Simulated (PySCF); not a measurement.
# HNO: core binding energies at several levels of theory, part 2 of 3

PySCF 2.14.0. Atoms count from 0.

### Step 8. Core holes by ΔSCF: TPSS, X2C

The job: settings as JSON, then the geometry in Å.

```
{"job": {"kind": "xps", "xc": "TPSS"}, "charge": 0, "multiplicity": 1}
N     -0.344650     0.226359    -0.184663
O     -0.271068    -0.703293     0.552794
H      0.630048     0.441624    -0.572153
```

With the program's defaults for keys left out, this is: delta-SCF UKS TPSS, pcX-2 on the ionised atom, pcseg-1 elsewhere, spin-free X2C.

What it wrote:

```text
ground state, core basis on atom 0 (N), 64 functions
  cycle   1  E = -130.51876772  |g| = 5.83e-01
  cycle   2  E = -130.02544871  |g| = 1.66e+00
  cycle   3  E = -130.57981901  |g| = 8.99e-02
  cycle   4  E = -130.58108839  |g| = 3.73e-02
  cycle   5  E = -130.58137457  |g| = 1.12e-02
  cycle   6  E = -130.58140004  |g| = 4.32e-04
  cycle   7  E = -130.58140091  |g| = 1.26e-04
  E(ground) = -130.58153027 Eh
hole in N 1s of atom 0
  cycle   1  E = -114.87890421  |g| = 1.84e+00
  cycle   2  E = -113.45837378  |g| = 2.53e+00
  cycle   3  E = -115.04021982  |g| = 1.15e+00
  cycle   4  E = -115.39758762  |g| = 5.62e-01
  cycle   5  E = -115.52304449  |g| = 7.18e-02
  cycle   6  E = -115.52529717  |g| = 1.36e-02
  cycle   7  E = -115.52544563  |g| = 4.40e-03
  cycle   8  E = -115.52559731  |g| = 4.88e-03
  cycle   9  E = -115.52576955  |g| = 7.52e-03
  cycle  10  E = -115.52551649  |g| = 6.32e-04
  cycle  11  E = -115.52551664  |g| = 4.00e-04
  E(ion) = -115.52560291 Eh   <S^2> = 0.7938   hole on atom = 1.000   binding energy = 409.693 eV
ground state, core basis on atom 1 (O), 64 functions
  cycle   1  E = -130.59535054  |g| = 7.01e-01
  cycle   2  E = -130.59234163  |g| = 1.36e-01
  cycle   3  E = -130.56503356  |g| = 4.09e-01
  cycle   4  E = -130.59569296  |g| = 1.73e-03
  cycle   5  E = -130.59569408  |g| = 1.15e-03
  cycle   6  E = -130.59569412  |g| = 3.70e-04
  E(ground) = -130.59571033 Eh
hole in O 1s of atom 1
  cycle   1  E = -109.92018015  |g| = 2.22e+00
  cycle   2  E = -109.09721579  |g| = 2.47e+00
  cycle   3  E = -110.41501269  |g| = 9.29e-01
  cycle   4  E = -110.62739106  |g| = 4.21e-01
  cycle   5  E = -110.69867739  |g| = 5.58e-02
  cycle   6  E = -110.69993717  |g| = 1.67e-02
  cycle   7  E = -110.70004898  |g| = 1.49e-03
  cycle   8  E = -110.70005225  |g| = 5.86e-04
  cycle   9  E = -110.70005244  |g| = 1.24e-04
  E(ion) = -110.70009939 Eh   <S^2> = 0.7669   hole on atom = 1.000   binding energy = 541.387 eV
```

It took 3 s on 1 thread of Arm Neoverse N1, shared host; peak memory 0.27 GiB.

Binding energies by hole, beside the orbital energy of the ground state; the difference holds orbital relaxation and, for a density functional, its self-interaction error:

| hole | stands for | environment | ΔSCF (eV) | −ε (eV) | ⟨S²⟩ |
| --- | --- | --- | --- | --- | --- |
| N1s on N0 | N0 | nitroso nitrogen | 409.69 | 387.1 | 0.794 |
| O1s on O1 | O1 | oxygen bonded to N | 541.39 | 516.3 | 0.767 |

### Step 9. X-ray photoelectron lines: HF, X2C

The job: settings as JSON, then the geometry in Å.

```
{"job": {"kind": "xps", "xc": "HF"}, "charge": 0, "multiplicity": 1}
N     -0.344650     0.226359    -0.184663
O     -0.271068    -0.703293     0.552794
H      0.630048     0.441624    -0.572153
```

Method: delta-SCF UKS HF, pcX-2 on the ionised atom, pcseg-1 elsewhere, spin-free X2C.

What it wrote:

```text
ground state, core basis on atom 0 (N), 64 functions
  cycle   1  E = -129.79531617  |g| = 5.99e-01
  cycle   2  E = -129.82933497  |g| = 4.98e-01
  cycle   3  E = -129.86999636  |g| = 5.00e-02
  cycle   4  E = -129.87078534  |g| = 2.17e-02
  cycle   5  E = -129.87095937  |g| = 6.93e-03
  cycle   6  E = -129.87099251  |g| = 3.25e-03
  cycle   7  E = -129.87099968  |g| = 8.50e-04
  cycle   8  E = -129.87100013  |g| = 1.58e-04
  E(ground) = -129.87100013 Eh
hole in N 1s of atom 0
  cycle   1  E = -114.15452140  |g| = 1.80e+00
  cycle   2  E = -114.40786108  |g| = 1.21e+00
  cycle   3  E = -114.78364398  |g| = 2.62e-01
  cycle   4  E = -114.80824891  |g| = 7.47e-02
  cycle   5  E = -114.81174884  |g| = 3.66e-02
  cycle   6  E = -114.81533274  |g| = 3.44e-02
  cycle   7  E = -114.81696833  |g| = 3.48e-02
  cycle   8  E = -114.80947506  |g| = 2.87e-02
  cycle   9  E = -114.79936830  |g| = 4.95e-02
  cycle  10  E = -114.80015478  |g| = 5.14e-02
[... 30 cycles left out ...]
  cycle  41  E = -114.79886667  |g| = 9.77e-03
  cycle  42  E = -114.79908980  |g| = 9.21e-03
  cycle  43  E = -114.79885947  |g| = 9.75e-03
  cycle  44  E = -114.79988219  |g| = 8.29e-03
  cycle  45  E = -114.79914956  |g| = 8.99e-03
  cycle  46  E = -114.79831213  |g| = 1.14e-02
  cycle  47  E = -114.79668625  |g| = 1.80e-02
  cycle  48  E = -114.79557347  |g| = 2.28e-02
  cycle  49  E = -114.79672931  |g| = 1.78e-02
  cycle  50  E = -114.79865676  |g| = 1.02e-02
hole again with damping 0.5
  cycle   1  E = -114.15452140  |g| = 1.80e+00
  cycle   2  E = -114.40786108  |g| = 1.21e+00
  cycle   3  E = -114.80320511  |g| = 1.11e-01
  cycle   4  E = -114.80750055  |g| = 6.02e-02
  cycle   5  E = -114.80944761  |g| = 4.42e-02
  cycle   6  E = -114.81227093  |g| = 3.56e-02
  cycle   7  E = -114.81524312  |g| = 3.47e-02
  cycle   8  E = -114.81747528  |g| = 3.51e-02
  cycle   9  E = -114.81480583  |g| = 3.37e-02
  cycle  10  E = -114.79916589  |g| = 7.03e-02
[... 60 cycles left out ...]
  cycle  71  E = -114.80026818  |g| = 9.08e-03
  cycle  72  E = -114.80018749  |g| = 8.62e-03
  cycle  73  E = -114.80018927  |g| = 9.01e-03
  cycle  74  E = -114.80011626  |g| = 8.62e-03
  cycle  75  E = -114.80003121  |g| = 8.84e-03
  cycle  76  E = -114.79540732  |g| = 2.44e-02
  cycle  77  E = -114.80014155  |g| = 8.45e-03
  cycle  78  E = -114.80056610  |g| = 8.26e-03
  cycle  79  E = -114.79955844  |g| = 8.09e-03
  cycle  80  E = -114.79988057  |g| = 8.06e-03
hole again, all orbitals by overlap
  cycle   1  E = -114.15452140  |g| = 1.80e+00
  cycle   2  E = -114.40786108  |g| = 1.21e+00
  cycle   3  E = -114.80320511  |g| = 1.11e-01
  cycle   4  E = -114.80750055  |g| = 6.02e-02
  cycle   5  E = -114.80944761  |g| = 4.42e-02
  cycle   6  E = -114.81227093  |g| = 3.56e-02
  cycle   7  E = -114.81524312  |g| = 3.47e-02
  cycle   8  E = -114.81747528  |g| = 3.51e-02
  cycle   9  E = -114.81480583  |g| = 3.37e-02
  cycle  10  E = -114.79916589  |g| = 7.03e-02
[... 60 cycles left out ...]
  cycle  71  E = -114.80026818  |g| = 9.08e-03
  cycle  72  E = -114.80018749  |g| = 8.62e-03
  cycle  73  E = -114.80018927  |g| = 9.01e-03
  cycle  74  E = -114.80011626  |g| = 8.62e-03
  cycle  75  E = -114.80003121  |g| = 8.84e-03
  cycle  76  E = -114.79540732  |g| = 2.44e-02
  cycle  77  E = -114.80014155  |g| = 8.45e-03
  cycle  78  E = -114.80056610  |g| = 8.26e-03
  cycle  79  E = -114.79955844  |g| = 8.09e-03
  cycle  80  E = -114.79988057  |g| = 8.06e-03
  E(ion) = -114.79988057 Eh   <S^2> = 0.9257   hole on atom = 1.000   binding energy = 410.106 eV
ground state, core basis on atom 1 (O), 64 functions
  cycle   1  E = -129.88619124  |g| = 3.96e-02
  cycle   2  E = -129.88631591  |g| = 1.83e-02
  cycle   3  E = -129.88636209  |g| = 7.79e-03
  cycle   4  E = -129.88637246  |g| = 5.06e-04
  cycle   5  E = -129.88637262  |g| = 1.60e-04
  E(ground) = -129.88637262 Eh
hole in O 1s of atom 1
  cycle   1  E = -109.22289414  |g| = 2.18e+00
  cycle   2  E = -109.65470063  |g| = 1.27e+00
  cycle   3  E = -110.00754879  |g| = 1.65e-01
  cycle   4  E = -110.01762783  |g| = 4.78e-02
  cycle   5  E = -110.01906951  |g| = 2.21e-02
  cycle   6  E = -110.02002504  |g| = 9.75e-03
  cycle   7  E = -110.02027701  |g| = 6.06e-03
  cycle   8  E = -110.02041141  |g| = 3.11e-03
  cycle   9  E = -110.02045663  |g| = 6.84e-04
  cycle  10  E = -110.02045763  |g| = 2.23e-04
  E(ion) = -110.02045763 Eh   <S^2> = 0.8053   hole on atom = 1.000   binding energy = 540.579 eV
```

It took 5.2 s on 1 thread of Arm Neoverse N1, shared host; peak memory 0.27 GiB.

Diagnosis: The run did not converge. Numbers from the part that failed are no properties of the molecule.

### Step 10. Core holes by ΔSCF: CAM-B3LYP, X2C

The job: settings as JSON, then the geometry in Å.

```
{"job": {"kind": "xps", "xc": "CAM-B3LYP"}, "charge": 0, "multiplicity": 1}
N     -0.344650     0.226359    -0.184663
O     -0.271068    -0.703293     0.552794
H      0.630048     0.441624    -0.572153
```

Level: delta-SCF UKS CAM-B3LYP, pcX-2 on the ionised atom, pcseg-1 elsewhere, spin-free X2C.

What it wrote:

```text
ground state, core basis on atom 0 (N), 64 functions
  cycle   1  E = -130.44408508  |g| = 6.06e-01
  cycle   2  E = -130.31290539  |g| = 1.08e+00
  cycle   3  E = -130.51457423  |g| = 4.21e-02
  cycle   4  E = -130.51483229  |g| = 1.18e-02
  cycle   5  E = -130.51485937  |g| = 2.34e-03
  cycle   6  E = -130.51486045  |g| = 9.52e-04
  cycle   7  E = -130.51485997  |g| = 1.56e-04
  E(ground) = -130.51490659 Eh
hole in N 1s of atom 0
  cycle   1  E = -114.80788708  |g| = 1.83e+00
  cycle   2  E = -114.28500722  |g| = 2.02e+00
  cycle   3  E = -115.30124165  |g| = 6.68e-01
  cycle   4  E = -115.43604055  |g| = 2.02e-01
  cycle   5  E = -115.45064520  |g| = 1.91e-02
  cycle   6  E = -115.45106029  |g| = 9.69e-03
  cycle   7  E = -115.45138840  |g| = 6.63e-03
  cycle   8  E = -115.45171036  |g| = 4.39e-03
  cycle   9  E = -115.45177574  |g| = 1.05e-03
  cycle  10  E = -115.45177725  |g| = 3.56e-04
  E(ion) = -115.45181095 Eh   <S^2> = 0.8146   hole on atom = 1.000   binding energy = 409.888 eV
ground state, core basis on atom 1 (O), 64 functions
  cycle   1  E = -130.52916015  |g| = 7.41e-02
  cycle   2  E = -130.52903948  |g| = 4.28e-02
  cycle   3  E = -130.52907516  |g| = 3.95e-02
  cycle   4  E = -130.52932960  |g| = 2.00e-03
  cycle   5  E = -130.52933047  |g| = 3.07e-04
  E(ground) = -130.52935351 Eh
hole in O 1s of atom 1
  cycle   1  E = -109.85467010  |g| = 2.21e+00
  cycle   2  E = -109.63392292  |g| = 2.05e+00
  cycle   3  E = -110.56678249  |g| = 4.63e-01
  cycle   4  E = -110.62294166  |g| = 1.62e-01
  cycle   5  E = -110.63236757  |g| = 1.27e-02
  cycle   6  E = -110.63250640  |g| = 4.63e-03
  cycle   7  E = -110.63255130  |g| = 2.20e-03
  cycle   8  E = -110.63256753  |g| = 1.13e-03
  cycle   9  E = -110.63256999  |g| = 2.21e-04
  E(ion) = -110.63258629 Eh   <S^2> = 0.7676   hole on atom = 1.000   binding energy = 541.419 eV
```

Run time: 3 s. Hardware: 1 thread of Arm Neoverse N1, shared host; peak memory 0.28 GiB.

The holes in one table. −ε is the ground-state orbital energy:

| hole | stands for | environment | ΔSCF (eV) | −ε (eV) | ⟨S²⟩ |
| --- | --- | --- | --- | --- | --- |
| N1s on N0 | N0 | nitroso nitrogen | 409.89 | 395.3 | 0.815 |
| O1s on O1 | O1 | oxygen bonded to N | 541.42 | 525.1 | 0.768 |

### Step 11. Core-electron binding energies: SCAN, X2C

The job: settings as JSON, then the geometry in Å.

```
{"job": {"kind": "xps", "basis": "pcX-1"}, "charge": 0, "multiplicity": 1}
N     -0.344650     0.226359    -0.184663
O     -0.271068    -0.703293     0.552794
H      0.630048     0.441624    -0.572153
```

Level: delta-SCF UKS SCAN, pcX-1 on the ionised atom, pcseg-1 elsewhere, spin-free X2C.

What it wrote:

```text
ground state, core basis on atom 0 (N), 43 functions
  cycle   1  E = -130.41217632  |g| = 5.35e-01
  cycle   2  E = -130.05514744  |g| = 1.44e+00
  cycle   3  E = -130.46536738  |g| = 5.99e-02
  cycle   4  E = -130.46594764  |g| = 1.95e-02
  cycle   5  E = -130.46601738  |g| = 7.93e-03
  cycle   6  E = -130.46603066  |g| = 8.01e-04
  cycle   7  E = -130.46602952  |g| = 1.07e-04
  E(ground) = -130.46859649 Eh
hole in N 1s of atom 0
  cycle   1  E = -114.76341662  |g| = 1.82e+00
  cycle   2  E = -113.57319575  |g| = 2.33e+00
  cycle   3  E = -114.89693222  |g| = 1.15e+00
  cycle   4  E = -115.33073194  |g| = 4.30e-01
  cycle   5  E = -115.40372412  |g| = 4.79e-02
  cycle   6  E = -115.40956547  |g| = 3.68e-02
  cycle   7  E = -115.41557263  |g| = 4.66e-02
  cycle   8  E = -115.41255564  |g| = 4.15e-02
  cycle   9  E = -115.41120112  |g| = 3.83e-02
  cycle  10  E = -115.40602784  |g| = 2.49e-02
  cycle  11  E = -115.40574456  |g| = 1.60e-02
  cycle  12  E = -115.40606963  |g| = 8.43e-03
  cycle  13  E = -115.40631271  |g| = 8.20e-03
  cycle  14  E = -115.40627063  |g| = 5.33e-03
  cycle  15  E = -115.40623372  |g| = 4.17e-03
  cycle  16  E = -115.40616749  |g| = 3.72e-03
  cycle  17  E = -115.40616794  |g| = 3.34e-03
  cycle  18  E = -115.40617801  |g| = 2.35e-03
  cycle  19  E = -115.40618385  |g| = 9.60e-04
  cycle  20  E = -115.40618541  |g| = 1.69e-04
  E(ion) = -115.40814536 Eh   <S^2> = 0.8980   hole on atom = 1.000   binding energy = 409.816 eV
ground state, core basis on atom 1 (O), 43 functions
  cycle   1  E = -130.46987840  |g| = 2.40e-02
  cycle   2  E = -130.46985695  |g| = 1.63e-02
  cycle   3  E = -130.46982570  |g| = 2.13e-02
  cycle   4  E = -130.46990802  |g| = 4.23e-03
  cycle   5  E = -130.46991068  |g| = 2.70e-04
  E(ground) = -130.47185079 Eh
hole in O 1s of atom 1
  cycle   1  E = -109.79963712  |g| = 2.19e+00
  cycle   2  E = -109.19763471  |g| = 2.24e+00
  cycle   3  E = -110.28616288  |g| = 9.09e-01
  cycle   4  E = -110.51750151  |g| = 3.43e-01
  cycle   5  E = -110.56632030  |g| = 4.37e-02
  cycle   6  E = -110.56716248  |g| = 1.35e-02
  cycle   7  E = -110.56733939  |g| = 5.79e-03
  cycle   8  E = -110.56755168  |g| = 7.73e-03
  cycle   9  E = -110.56727143  |g| = 3.89e-03
  cycle  10  E = -110.56723044  |g| = 2.35e-03
  cycle  11  E = -110.56723403  |g| = 1.19e-03
  cycle  12  E = -110.56723410  |g| = 5.32e-04
  cycle  13  E = -110.56723390  |g| = 1.82e-04
  E(ion) = -110.57123018 Eh   <S^2> = 0.7795   hole on atom = 1.000   binding energy = 541.523 eV
```

Run time: 2.5 s. Hardware: 1 thread of Arm Neoverse N1, shared host; peak memory 0.28 GiB.

Binding energies by hole, beside the orbital energy of the ground state; the difference holds orbital relaxation and, for a density functional, its self-interaction error:

| hole | stands for | environment | ΔSCF (eV) | −ε (eV) | ⟨S²⟩ |
| --- | --- | --- | --- | --- | --- |
| N1s on N0 | N0 | nitroso nitrogen | 409.82 (doubtful) | 389.1 | 0.898 |
| O1s on O1 | O1 | oxygen bonded to N | 541.52 | 518.4 | 0.780 |

Doubtful: the ion did not converge, its hole moved, or its ⟨S²⟩ is well above 0.75.

### Step 12. Core holes by ΔSCF: SCAN, X2C

The job: settings as JSON, then the geometry in Å.

```
{"job": {"kind": "xps", "basis": "cc-pCVTZ"}, "charge": 0, "multiplicity": 1}
N     -0.344650     0.226359    -0.184663
O     -0.271068    -0.703293     0.552794
H      0.630048     0.441624    -0.572153
```

With the program's defaults for keys left out, this is: delta-SCF UKS SCAN, cc-pCVTZ on the ionised atom, pcseg-1 elsewhere, spin-free X2C.

What it wrote:

```text
ground state, core basis on atom 0 (N), 62 functions
  cycle   1  E = -130.45224989  |g| = 5.23e-01
  cycle   2  E = -130.10719834  |g| = 1.42e+00
  cycle   3  E = -130.50242435  |g| = 6.83e-02
  cycle   4  E = -130.50317122  |g| = 2.62e-02
  cycle   5  E = -130.50330623  |g| = 8.67e-03
  cycle   6  E = -130.50332175  |g| = 1.01e-03
  cycle   7  E = -130.50332189  |g| = 1.62e-04
  E(ground) = -130.50584534 Eh
hole in N 1s of atom 0
  cycle   1  E = -114.79128330  |g| = 1.82e+00
  cycle   2  E = -113.57607610  |g| = 2.36e+00
  cycle   3  E = -114.94729896  |g| = 1.14e+00
  cycle   4  E = -115.35892267  |g| = 4.50e-01
  cycle   5  E = -115.43765361  |g| = 4.93e-02
  cycle   6  E = -115.44118448  |g| = 3.05e-02
  cycle   7  E = -115.44654860  |g| = 4.20e-02
  cycle   8  E = -115.44224179  |g| = 2.88e-02
  cycle   9  E = -115.44039910  |g| = 1.86e-02
  cycle  10  E = -115.44033834  |g| = 1.36e-02
  cycle  11  E = -115.44057765  |g| = 1.08e-02
  cycle  12  E = -115.44074943  |g| = 6.12e-03
  cycle  13  E = -115.44079043  |g| = 4.41e-03
  cycle  14  E = -115.44081330  |g| = 1.90e-03
  cycle  15  E = -115.44081211  |g| = 1.30e-03
  cycle  16  E = -115.44081079  |g| = 7.11e-04
  cycle  17  E = -115.44081165  |g| = 5.06e-04
  cycle  18  E = -115.44081201  |g| = 1.20e-04
  E(ion) = -115.44269069 Eh   <S^2> = 0.9026   hole on atom = 1.000   binding energy = 409.889 eV
ground state, core basis on atom 1 (O), 62 functions
  cycle   1  E = -130.51472169  |g| = 3.26e-02
  cycle   2  E = -130.51386513  |g| = 7.50e-02
  cycle   3  E = -130.51485061  |g| = 1.19e-02
  cycle   4  E = -130.51487594  |g| = 3.22e-03
  cycle   5  E = -130.51487941  |g| = 1.61e-04
  E(ground) = -130.51714569 Eh
hole in O 1s of atom 1
  cycle   1  E = -109.83518000  |g| = 2.19e+00
  cycle   2  E = -109.21747812  |g| = 2.27e+00
  cycle   3  E = -110.33732730  |g| = 8.98e-01
  cycle   4  E = -110.55832124  |g| = 3.58e-01
  cycle   5  E = -110.61023947  |g| = 4.42e-02
  cycle   6  E = -110.61106661  |g| = 1.38e-02
  cycle   7  E = -110.61125558  |g| = 6.23e-03
  cycle   8  E = -110.61148441  |g| = 8.21e-03
  cycle   9  E = -110.61122208  |g| = 4.98e-03
  cycle  10  E = -110.61114602  |g| = 2.73e-03
  cycle  11  E = -110.61115010  |g| = 1.71e-03
  cycle  12  E = -110.61114949  |g| = 9.76e-04
  cycle  13  E = -110.61114983  |g| = 2.09e-04
  E(ion) = -110.61526361 Eh   <S^2> = 0.7822   hole on atom = 1.000   binding energy = 541.558 eV
```

It took 3.4 s on 1 thread of Arm Neoverse N1, shared host; peak memory 0.28 GiB.

The holes in one table. −ε is the ground-state orbital energy:

| hole | stands for | environment | ΔSCF (eV) | −ε (eV) | ⟨S²⟩ |
| --- | --- | --- | --- | --- | --- |
| N1s on N0 | N0 | nitroso nitrogen | 409.89 (doubtful) | 389.3 | 0.903 |
| O1s on O1 | O1 | oxygen bonded to N | 541.56 | 518.7 | 0.782 |

Doubtful: the ion did not converge, its hole moved, or its ⟨S²⟩ is well above 0.75.

(Part 2 of 3 ends here.)
